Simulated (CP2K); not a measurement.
# PBE0/TZV2P-MOLOPT-PBE0-GTH (core potential) run of C3H4F2 (SMILES C/C(F)=C/F)

What is the energy change on altering one bond length of C3H4F2 at PBE0/TZV2P-MOLOPT-PBE0-GTH (core potential)? 

Program for the calculation: CP2K 2026.2.

**1. The structure to begin with**

C3H4F2 has 9 atoms, charge 0, and is taken as a singlet. SMILES: `C/C(F)=C/F`. The coordinates come from a PBE0-D4/def2-TZVP relaxation.

Bond lengths: C1–C2 1.478 Å, C2–F3 1.339 Å, C2–C4 1.324 Å, C4–F5 1.333 Å, C1–H6 1.093 Å, C1–H7 1.093 Å, C1–H8 1.090 Å, C4–H9 1.081 Å. Some angles: C1–C2–F3 114.4°, C1–C2–C4 126.0°, F3–C2–C4 119.7°, C2–C4–F5 122.3°, C2–C1–H6 110.5°, C2–C1–H7 110.5°, C2–C1–H8 110.6°, C2–C4–H9 123.1°, F5–C4–H9 114.6°, H6–C1–H7 107.8°.

**2. A single-point energy at PBE0/TZV2P-MOLOPT-PBE0-GTH (core potential)**

The input, molecule.xyz:

```xyz
9

C      0.766000    -0.538500     0.678800
C      0.118800     0.302000    -0.350000
F      0.973700     0.962100    -1.142100
C     -1.184900     0.440400    -0.533100
F     -1.690600     1.221500    -1.488200
H      1.405700    -1.291600     0.210700
H      1.392600     0.072900     1.333800
H      0.016700    -1.045800     1.286400
H     -1.924000    -0.065400     0.072700
```

The input, gas.inp:

```
&GLOBAL
 PROJECT_NAME gas
 RUN_TYPE ENERGY
 PRINT_LEVEL MEDIUM
&END GLOBAL

&FORCE_EVAL
 METHOD QS
 &DFT
  BASIS_SET_FILE_NAME BASIS_MOLOPT_UZH
  BASIS_SET_FILE_NAME BASIS_ADMM_UZH
  POTENTIAL_FILE_NAME POTENTIAL_UZH
  &QS
   METHOD GPW
   EPS_DEFAULT 1.0E-10
  &END QS
  &MGRID
   CUTOFF 400
   REL_CUTOFF 50
   NGRIDS 4
  &END MGRID
  # cluster boundary conditions
  &POISSON
   PERIODIC NONE
   POISSON_SOLVER MULTIPOLE
  &END POISSON
  &SCF
   SCF_GUESS ATOMIC
   EPS_SCF 1.0E-06
   MAX_SCF 40
   &OT
    MINIMIZER DIIS
    PRECONDITIONER FULL_SINGLE_INVERSE
   &END OT
   &OUTER_SCF
    EPS_SCF 1.0E-06
    MAX_SCF 5
   &END OUTER_SCF
  &END SCF
  # functional
  &XC
   &XC_FUNCTIONAL
    &PBE
     SCALE_X 0.75
     SCALE_C 1.0
    &END PBE
   &END XC_FUNCTIONAL
   &HF
    FRACTION 0.25
    &SCREENING
     EPS_SCHWARZ 1.0E-09
    &END SCREENING
    &MEMORY
     MAX_MEMORY 1050
    &END MEMORY
   &END HF
  &END XC
  &AUXILIARY_DENSITY_MATRIX_METHOD
   ADMM_TYPE ADMMS
   EXCH_CORRECTION_FUNC PBEX
  &END AUXILIARY_DENSITY_MATRIX_METHOD
  # extra output
  &PRINT
   &MOMENTS
    PERIODIC F
    REFERENCE COM
    MAX_MOMENT 1
   &END MOMENTS
   &MO_CUBES
    NLUMO 5
    NHOMO -1
    WRITE_CUBE F
   &END MO_CUBES
   &HIRSHFELD OFF
   &END HIRSHFELD
  &END PRINT
 &END DFT
 &SUBSYS
  &CELL
   ABC 10.3 9.5 9.8
   PERIODIC NONE
  &END CELL
  &TOPOLOGY
   COORD_FILE_NAME molecule.xyz
   COORD_FILE_FORMAT XYZ
   &CENTER_COORDINATES
   &END CENTER_COORDINATES
  &END TOPOLOGY
  &KIND C
   BASIS_SET ORB TZV2P-MOLOPT-PBE0-GTH-q4
   BASIS_SET AUX_FIT admm-tzp-q4
   POTENTIAL GTH-PBE0-q4
  &END KIND
  &KIND F
   BASIS_SET ORB TZV2P-MOLOPT-PBE0-GTH-q7
   BASIS_SET AUX_FIT admm-tzp-q7
   POTENTIAL GTH-PBE0-q7
  &END KIND
  &KIND H
   BASIS_SET ORB TZV2P-MOLOPT-PBE0-GTH-q1
   BASIS_SET AUX_FIT admm-tzp-q1
   POTENTIAL GTH-PBE0-q1
  &END KIND
 &END SUBSYS
&END FORCE_EVAL
```

Started as:

```bash
OMP_NUM_THREADS=1 cp2k.psmp gas.inp > gas.out
```

Output:

```text
CP2K| version string:                                       CP2K version 2026.2
[...]
 GLOBAL| Method name                                                        CP2K
[...]
 GLOBAL| Run type                                                         ENERGY
[...]
 DFT| Spin restricted Kohn-Sham (RKS) calculation                            RKS
 DFT| Multiplicity                                                             1
[...]
 DFT| Charge                                                                   0
[...]
 FUNCTIONAL| PBE:
 QS| Method:                                                                 GPW
[...]
 QS| Density cutoff [a.u.]:                                                200.0
[...]
 QS| Relative density cutoff [a.u.]:                                        25.0
[...]
                             - Atoms:                                          9
[...]
                             - Spherical basis functions:                    201
[...]
 Number of electrons:                                                         30
[...]
     1 OT DIIS     0.80E-01    3.5     0.10441512       -64.8013584129 -6.48E+01
[...]
    40 OT DIIS     0.80E-01    1.8     0.00000095       -67.8127083767 -2.93E-10
  *** SCF run converged in    40 steps ***
[...]
  Overlap energy of the core charge distribution:               0.00000276329985
  Self energy of the core charge distribution:               -176.62486273242729
  Core Hamiltonian energy:                                     50.82569432837853
  Hartree energy:                                              73.90685838966148
  Exchange-correlation energy:                                -12.24528985099133
  Hartree-Fock Exchange energy:                                -3.67511127464873
  Total energy:                                               -67.81270837672749
[...]
                     Mulliken Population Analysis
 #  Atom  Element  Kind  Atomic population                           Net charge
       1     C        1          4.153992                             -0.153992
       2     C        1          3.767180                              0.232820
       3     F        2          7.251705                             -0.251705
       4     C        1          3.852905                              0.147095
       5     F        2          7.243661                             -0.243661
       6     H        3          0.930061                              0.069939
       7     H        3          0.930240                              0.069760
       8     H        3          0.934722                              0.065278
       9     H        3          0.935533                              0.064467
 # Total charge                             30.000000                  0.000000
[...]
  Dipole moment [Debye]
    X=  0.4992225E-01 Y= -0.1772417E+01 Z=  0.2151364E+01  Total=      2.7878881
[...]
 HOMO - LUMO gap [eV] :    7.859842
 ENERGY| Total FORCE_EVAL ( QS ) energy [hartree]            -67.812708376727485
[...]
```

It took 79 s on 1 thread of Intel Xeon 6975P-C (Granite Rapids), shared host; peak memory 0.96 GiB.

**3. The distorted shape**

The input, molecule.xyz:

```xyz
9

C      1.283740    -1.210874     1.501808
C      0.118800     0.302000    -0.350000
F      0.973700     0.962100    -1.142100
C     -1.184900     0.440400    -0.533100
F     -1.690600     1.221500    -1.488200
H      1.923440    -1.963974     1.033708
H      1.910340    -0.599474     2.156808
H      0.534440    -1.718174     2.109408
H     -1.924000    -0.065400     0.072700
```

The input, calc.inp:

```
&GLOBAL
    PROJECT_NAME calc
    RUN_TYPE ENERGY
    PRINT_LEVEL MEDIUM
&END GLOBAL

&FORCE_EVAL
    METHOD QUICKSTEP
    &DFT
        BASIS_SET_FILE_NAME BASIS_MOLOPT_UZH
        BASIS_SET_FILE_NAME BASIS_ADMM_UZH
        POTENTIAL_FILE_NAME POTENTIAL_UZH
        CHARGE 0
        MULTIPLICITY 1
        &QS
            METHOD GPW
            EPS_DEFAULT 1.0E-10
        &END QS
        &MGRID
            CUTOFF 400
            REL_CUTOFF 50
            NGRIDS 4
        &END MGRID
        &POISSON
            PERIODIC NONE
            POISSON_SOLVER MULTIPOLE
        &END POISSON
        &SCF
            SCF_GUESS ATOMIC
            EPS_SCF 1.0E-06
            MAX_SCF 80
            ADDED_MOS 10
            &DIAGONALIZATION
                ALGORITHM STANDARD
            &END DIAGONALIZATION
            &MIXING
                METHOD DIRECT_P_MIXING
                ALPHA 0.4
            &END MIXING
        &END SCF
        &XC
            &XC_FUNCTIONAL
                &PBE
                    SCALE_X 0.75
                    SCALE_C 1.0
                &END PBE
            &END XC_FUNCTIONAL
            &HF
                FRACTION 0.25
                &SCREENING
                    EPS_SCHWARZ 1.0E-09
                    SCREEN_ON_INITIAL_P F
                &END SCREENING
                &INTERACTION_POTENTIAL
                    POTENTIAL_TYPE COULOMB
                &END INTERACTION_POTENTIAL
                &MEMORY
                    MAX_MEMORY 1050
                &END MEMORY
            &END HF
        &END XC
        &AUXILIARY_DENSITY_MATRIX_METHOD
            ADMM_TYPE ADMMS
            EXCH_CORRECTION_FUNC PBEX
        &END AUXILIARY_DENSITY_MATRIX_METHOD
        &PRINT
            &MOMENTS
                PERIODIC F
                REFERENCE COM
                MAX_MOMENT 1
            &END MOMENTS
            &MO ON
                ENERGIES T
                OCCUPATION_NUMBERS T
                NDIGITS 6
                &EACH
                    QS_SCF 0
                &END EACH
                ADD_LAST NUMERIC
            &END MO
            &HIRSHFELD OFF
            &END HIRSHFELD
        &END PRINT
    &END DFT
    &SUBSYS
        &CELL
            ABC [angstrom] 10.8 10.2 10.6
            PERIODIC NONE
        &END CELL
        &TOPOLOGY
            COORD_FILE_NAME molecule.xyz
            COORD_FILE_FORMAT XYZ
            &CENTER_COORDINATES
            &END CENTER_COORDINATES
        &END TOPOLOGY
        &KIND C
            BASIS_SET ORB TZV2P-MOLOPT-PBE0-GTH-q4
            BASIS_SET AUX_FIT admm-tzp-q4
            POTENTIAL GTH-PBE0-q4
        &END KIND
        &KIND F
            BASIS_SET ORB TZV2P-MOLOPT-PBE0-GTH-q7
            BASIS_SET AUX_FIT admm-tzp-q7
            POTENTIAL GTH-PBE0-q7
        &END KIND
        &KIND H
            BASIS_SET ORB TZV2P-MOLOPT-PBE0-GTH-q1
            BASIS_SET AUX_FIT admm-tzp-q1
            POTENTIAL GTH-PBE0-q1
        &END KIND
    &END SUBSYS
&END FORCE_EVAL
```

Started as:

```bash
OMP_NUM_THREADS=1 cp2k.psmp calc.inp > calc.out
```

Output (excerpt; [...] marks lines left out):

```text
CP2K| version string:                                       CP2K version 2026.2
[...]
 GLOBAL| Method name                                                        CP2K
[...]
 GLOBAL| Run type                                                         ENERGY
[...]
 DFT| Spin restricted Kohn-Sham (RKS) calculation                            RKS
 DFT| Multiplicity                                                             1
[...]
 DFT| Charge                                                                   0
[...]
 FUNCTIONAL| PBE:
 QS| Method:                                                                 GPW
[...]
 QS| Density cutoff [a.u.]:                                                200.0
[...]
 QS| Relative density cutoff [a.u.]:                                        25.0
[...]
                             - Atoms:                                          9
[...]
                             - Spherical basis functions:                    201
[...]
 Number of electrons:                                                         30
[...]
     1 P_Mix/Diag. 0.40E+00    3.7     2.56384792       -65.0296817111 -6.50E+01
[...]
    18 DIIS/Diag.  0.36E-06    2.5     0.00000097       -67.6404417217 -2.17E-12
  *** SCF run converged in    18 steps ***
[...]
  Overlap energy of the core charge distribution:               0.00000272644584
  Self energy of the core charge distribution:               -176.62486273242729
  Core Hamiltonian energy:                                     50.25862014035130
  Hartree energy:                                              74.39612356223377
  Exchange-correlation energy:                                -12.06596478291652
  Hartree-Fock Exchange energy:                                -3.60436063536793
  Total energy:                                               -67.64044172168082
[...]
                     Mulliken Population Analysis
 #  Atom  Element  Kind  Atomic population                           Net charge
       1     C        1          4.162430                             -0.162430
       2     C        1          3.930546                              0.069454
       3     F        2          7.191246                             -0.191246
[...]
  Dipole moment [Debye]
    X=  0.4271549E+00 Y= -0.2059939E+01 Z=  0.2506628E+01  Total=      3.2724594
 ENERGY| Total FORCE_EVAL ( QS ) energy [hartree]            -67.640441721680816
[...]
```

Wall time 50 s (1 thread of Intel Xeon 6975P-C (Granite Rapids), shared host); peak memory 1.1 GiB.

**4. Outcome**

At PBE0/TZV2P-MOLOPT-PBE0-GTH (core potential):

| quantity | value |
| --- | --- |
| first shape: total energy | -67.81271 Eh |
| first shape: dipole moment | 2.79 D |
| first shape: HOMO energy | -7.16 eV |
| first shape: LUMO energy | 0.70 eV |
| first shape: HOMO–LUMO gap | 7.86 eV |
| distorted shape: total energy | -67.64044 Eh |
| distorted shape: dipole moment | 3.27 D |
| distorted shape: HOMO energy | -7.35 eV |
| distorted shape: LUMO energy | -3.33 eV |
| distorted shape: HOMO–LUMO gap | 4.03 eV |
| energy change with the C1–C2 bond stretched from 1.478 to 2.660 Å | 4.688 eV |

What this shows: With the C1–C2 bond stretched from 1.478 to 2.660 Å the energy rises by 4.69 eV (452 kJ/mol). A restricted reference can't describe the breaking bond well at this length.
